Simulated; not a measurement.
Input file for the program: R-RI-MP2/aug-cc-pVQZ on C2H6 (SMILES CC). Files ending in .json are basis or fitting sets from the Basis Set Exchange.

Input:
```yaml
crystal:
  periodic: [false, false, false]
  atoms:
    - {symbol: C, position_ang: [-0.21803423, -0.63232953, 3.50051021]}
    - {symbol: C, position_ang: [0.22950221, 0.73351076, 4.01293300]}
    - {symbol: H, position_ang: [-0.45587016, -1.30968392, 4.32301690]}
    - {symbol: H, position_ang: [0.56218802, -1.10994726, 2.90367187]}
    - {symbol: H, position_ang: [-1.11263037, -0.55222297, 2.87893706]}
    - {symbol: H, position_ang: [-0.55086223, 1.20543596, 4.61314170]}
    - {symbol: H, position_ang: [0.46692212, 1.40734097, 3.18818947]}
    - {symbol: H, position_ang: [1.12007892, 0.64829358, 4.63865510]}
basis:
  gaussian:
    orbitals: aug-cc-pVQZ
    fitting: {mean_field: def2-universal-JKFIT, correlation: aug-cc-pVQZ-RIFIT.json}
magnetization: {spin_polarized: false}
correlation: {method: mp2, electrons: outside_noble_gas}
scf: {lower_state_search: off}
```

Output:

```
WARN dft: RAYON_NUM_THREADS=2 ignored (pool sized by the plan → 2); use --threads N
Functional definition: HF
these checks for a lower state are left out or cut short: stability, starts, cluster_reference, orbital_swaps, neighbouring_geometries, increment
integrals: 0.53 GiB planned
258 factors; integrals over basis functions are off by at most 3.9e0 eV
mean field: 0.84 GiB planned
mean field evaluation 1: about -2154.4699 eV, gradient 3.1e1 eV
mean field evaluation 2: about -2156.4817 eV, gradient 1.3e1 eV
mean field evaluation 4: about -2156.9137 eV, gradient 2.9e-1 eV
mean field evaluation 8: about -2156.9142 eV, gradient 5.5e-7 eV
mean field -2156.91423433 eV, -79.2651361028 hartree, gradient 5.5e-7 eV, S^2 0.000000; 0 other end points of the search recorded, 0 dependent functions left out
2 core orbitals not correlated
816 factors; their error is unknown
reference -2156.91423433 eV, -79.2651361028 hartree; 7, 7 occupied and 427, 427 virtual orbitals, 816 factors
second order -10.73194946 eV of doubles, -0.00000000 eV of singles
Total energy: -2167.64618379 eV, -79.6595279711 hartree
Checks for a lower state left out: stability, starts, cluster_reference, orbital_swaps, neighbouring_geometries, increment
```

The run converged.

Cost: very roughly 5 core-seconds.
